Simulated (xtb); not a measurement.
xtb input:

```bash
xtb mol.xyz --gfn 2 --sp --chrg 0 --uhf 0
```
mol.xyz:
```
6

C      0.00319266     0.00643257     0.66040383
C     -0.00319266    -0.00643257    -0.66040383
F      0.02490825     1.11427502     1.37583632
F     -0.01150102    -1.08726216     1.39745609
F      0.01150102     1.08726216    -1.39745609
F     -0.02490825    -1.11427502    -1.37583632
```

What final total energy does it print?

-23.15707 Eh (GFN2-xTB).
